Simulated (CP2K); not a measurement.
**MNDOD run of C2N2 (bisisocyanide)**

What is the energy change on altering one bond length of C2N2 (bisisocyanide) at MNDOD? 

The results are computed with CP2K 2026.2.

2 further runs of the same task are left out: 2 set aside as unsound or not needed.

## (1) The structure to begin with

The species is C2N2 (4 atoms), meant as a singlet with charge 0. SMILES: `[C-]#[N+][N+]#[C-]`. Geometry: relaxed at GFN2-xTB.

Bond lengths: C1–N2 1.168 Å, N2–N3 1.267 Å, N3–C4 1.168 Å. Angles: C1–N2–N3 180.0°, N2–N3–C4 180.0°.

## (2) Energy and gradient at MNDOD

Contents of molecule.xyz:

```xyz
4

C     -0.609790     1.674090     0.264450
N     -0.214360     0.588630     0.092920
N      0.214160    -0.588700    -0.093000
C      0.609980    -1.674030    -0.264370
```

Contents of molecule.inp:

```
&GLOBAL
 PROJECT molecule
 RUN_TYPE ENERGY_FORCE
 PRINT_LEVEL MEDIUM
&END

&FORCE_EVAL
 METHOD Quickstep
 &DFT
  CHARGE 0
  MULTIPLICITY 1
  &QS
   METHOD MNDOD
   EPS_DEFAULT 1.0E-10
   &SE
    &COULOMB
     CUTOFF [angstrom] 50
     RC_RANGE [angstrom] 0
    &END
    &EXCHANGE
     CUTOFF [angstrom] 50
     RC_RANGE [angstrom] 0
    &END
   &END
  &END
  &POISSON
   PERIODIC NONE
   POISSON_SOLVER ANALYTIC
  &END
  &SCF
   SCF_GUESS ATOMIC
   EPS_SCF 1.0E-06
   MAX_SCF 150
   ADDED_MOS 4
   &DIAGONALIZATION
    ALGORITHM STANDARD
   &END
   &MIXING
    METHOD DIRECT_P_MIXING
    ALPHA 0.4
   &END
  &END
  &PRINT
   &MOMENTS
    PERIODIC F
    REFERENCE COM
    MAX_MOMENT 1
   &END
   &MO ON
    ENERGIES T
    OCCUPATION_NUMBERS T
    NDIGITS 6
    &EACH
     QS_SCF 0
    &END
    ADD_LAST NUMERIC
   &END
   &HIRSHFELD OFF
   &END
  &END
 &END
 &SUBSYS
  &CELL
   ABC [angstrom] 9.2 11.3 8.5
   PERIODIC NONE
  &END
  &TOPOLOGY
   COORD_FILE_NAME molecule.xyz
   COORD_FILE_FORMAT XYZ
   &CENTER_COORDINATES
   &END
  &END
 &END
 &PRINT
  &FORCES ON
  &END
 &END
&END
```

The run is started by

```bash
$ OMP_NUM_THREADS=1 cp2k.psmp -i molecule.inp > molecule.out 2>&1
```

Output:

```text
CP2K| version string:                                       CP2K version 2026.2
[...]
 GLOBAL| Method name                                                        CP2K
[...]
 GLOBAL| Run type                                                   ENERGY_FORCE
[...]
                             - Atoms:                                          4
[...]
                             - Spherical basis functions:                     16
[...]
 Number of electrons:                                                         18
[...]
     1 P_Mix/Diag. 0.40E+00    0.0     0.84205209       -18.9578486516 -1.90E+01
[...]
    13 DIIS/Diag.  0.46E-06    0.0     0.00000059       -24.3760122158 -3.20E-10
  *** SCF run converged in    13 steps ***
  Core-core repulsion energy [eV]:                            893.04086043342045
  Core Hamiltonian energy [eV]:                             -1068.51677046961549
  Two-electron integral energy [eV]:                         -975.65823051964321
  Electronic energy [eV]:                                   -1556.34588572943721
  Total energy [eV]:                                         -663.30502529601677
  Atomic reference energy [eV]:                               670.75488315430459
  Heat of formation [kcal/mol]:                               171.79781709340622
[...]
 SE_DIPOLE| Moment [Debye]         -0.00010563      -0.00013115      -0.00006965
 SE_DIPOLE| Derivative [a.u.]       0.00000000       0.00000000       0.00000000
 ENERGY| Total FORCE_EVAL ( QS ) energy [hartree]            -24.376012215792795
 FORCES| Atomic forces [hartree/bohr]
 FORCES|   Atom     x               y               z               |f|
 FORCES|      1 -2.33737583E-02  6.41760924E-02  1.01387987E-02   6.90485239E-02
 FORCES|      2  9.61773043E-03 -2.64371047E-02 -4.17749493E-03   2.84406875E-02
 FORCES|      3 -9.64168887E-03  2.64615235E-02  4.17655019E-03   2.84713534E-02
 FORCES|      4  2.33977167E-02 -6.42005112E-02 -1.01378539E-02   6.90791928E-02
 FORCES| Sum     1.66533454E-16 -4.44089210E-16  5.55111512E-17
 FORCES| Total atomic force                                       4.77524979E-16
[...]
```

Wall time 0.4 s (1 thread of Arm Neoverse N1, shared host); peak memory 0.14 GiB.

## (3) The distorted shape, same level

Contents of molecule.xyz:

```xyz
4

C     -0.688879     1.891191     0.298757
N     -0.214360     0.588630     0.092920
N      0.214160    -0.588700    -0.093000
C      0.609980    -1.674030    -0.264370
```

Contents of calc.inp:

```
&GLOBAL
  PROJECT calc
  RUN_TYPE ENERGY_FORCE
  PRINT_LEVEL MEDIUM
&END GLOBAL

&FORCE_EVAL
  METHOD QS
  &DFT
    &QS
      METHOD MNDOD
      EPS_DEFAULT 1.0E-10
      &SE
        &COULOMB
          CUTOFF [angstrom] 50
          RC_RANGE [angstrom] 0
        &END COULOMB
        &EXCHANGE
          CUTOFF [angstrom] 50
          RC_RANGE [angstrom] 0
        &END EXCHANGE
      &END SE
    &END QS
    &POISSON
      PERIODIC NONE
      POISSON_SOLVER ANALYTIC
    &END POISSON
    &SCF
      SCF_GUESS ATOMIC
      EPS_SCF 1.0E-06
      MAX_SCF 150
      ADDED_MOS 4
      &DIAGONALIZATION
        ALGORITHM STANDARD
      &END DIAGONALIZATION
      &MIXING
        METHOD DIRECT_P_MIXING
        ALPHA 0.4
      &END MIXING
    &END SCF
    &PRINT
      &MOMENTS
        PERIODIC F
        REFERENCE COM
        MAX_MOMENT 1
      &END MOMENTS
      &MO ON
        ENERGIES T
        OCCUPATION_NUMBERS T
        NDIGITS 6
        &EACH
          QS_SCF 0
        &END EACH
        ADD_LAST NUMERIC
      &END MO
      &HIRSHFELD OFF
      &END HIRSHFELD
    &END PRINT
  &END DFT
  &SUBSYS
    &CELL
      ABC 9.3 11.6 8.6
      PERIODIC NONE
    &END CELL
    &TOPOLOGY
      COORD_FILE_NAME molecule.xyz
      COORD_FILE_FORMAT XYZ
      &CENTER_COORDINATES
      &END CENTER_COORDINATES
    &END TOPOLOGY
  &END SUBSYS
  &PRINT
    &FORCES ON
    &END FORCES
  &END PRINT
&END FORCE_EVAL
```

The run is started by

```bash
$ OMP_NUM_THREADS=1 cp2k.psmp -i calc.inp -o calc.out
```

Output:

```text
CP2K| version string:                                       CP2K version 2026.2
[...]
 GLOBAL| Method name                                                        CP2K
[...]
 GLOBAL| Run type                                                   ENERGY_FORCE
[...]
                             - Atoms:                                          4
[...]
                             - Spherical basis functions:                     16
[...]
 Number of electrons:                                                         18
[...]
     1 P_Mix/Diag. 0.40E+00    0.0     0.89273321       -19.2416767180 -1.92E+01
[...]
    15 DIIS/Diag.  0.15E-06    0.0     0.00000031       -24.3163728101 -1.89E-12
  *** SCF run converged in    15 steps ***
  Core-core repulsion energy [eV]:                            856.11223989276391
  Core Hamiltonian energy [eV]:                             -1062.35609885904751
  Two-electron integral energy [eV]:                         -910.87659113834354
  Electronic energy [eV]:                                   -1517.79439442821945
  Total energy [eV]:                                         -661.68215453545542
  Atomic reference energy [eV]:                               670.75488315430459
  Heat of formation [kcal/mol]:                               209.22210885743996
[...]
 SE_DIPOLE| Moment [Debye]          0.66185819      -1.81645234      -0.28709728
 SE_DIPOLE| Derivative [a.u.]       0.00000000       0.00000000       0.00000000
 ENERGY| Total FORCE_EVAL ( QS ) energy [hartree]            -24.316372810125671
 FORCES| Atomic forces [hartree/bohr]
 FORCES|   Atom     x               y               z               |f|
 FORCES|      1  8.93465924E-02 -2.45284749E-01 -3.87588592E-02   2.63912241E-01
 FORCES|      2 -9.15880810E-02  2.51435452E-01  3.97267729E-02   2.70529813E-01
 FORCES|      3 -2.11851253E-02  5.81253976E-02  9.18207035E-03   6.25434392E-02
 FORCES|      4  2.34266140E-02 -6.42761000E-02 -1.01499841E-02   6.91610111E-02
 FORCES| Sum    -5.55111512E-17  4.44089210E-16  5.55111512E-17
 FORCES| Total atomic force                                       4.50974724E-16
[...]
```

It took 0.42 s on 1 thread of Arm Neoverse N1, shared host; peak memory 0.14 GiB.

## (4) Outcome

At MNDOD:

| quantity | value |
| --- | --- |
| first shape: total energy | -24.37601 Eh |
| first shape: dipole moment | 0.00 D |
| first shape: HOMO energy | -12.09 eV |
| first shape: LUMO energy | 0.79 eV |
| first shape: HOMO–LUMO gap | 12.89 eV |
| first shape: heat of formation at this unrelaxed shape | 171.8 kcal/mol |
| first shape: largest force on an atom | 3.552 eV/Å |
| distorted shape: total energy | -24.31637 Eh |
| distorted shape: dipole moment | 1.95 D |
| distorted shape: HOMO energy | -10.52 eV |
| distorted shape: LUMO energy | -0.02 eV |
| distorted shape: HOMO–LUMO gap | 10.49 eV |
| distorted shape: heat of formation at this unrelaxed shape | 209.2 kcal/mol |
| distorted shape: largest force on an atom | 13.911 eV/Å |
| energy change with the C1–N2 bond stretched from 1.168 to 1.402 Å | 1.623 eV |

**Reading.** With the C1–N2 bond stretched from 1.168 to 1.402 Å the energy rises by 1.62 eV (37 kcal/mol). The first shape isn't relaxed at this level, so the change isn't measured from a minimum. The largest force (first shape) is 3.55 eV/Å: the shape isn't a stationary point for this species at this level.
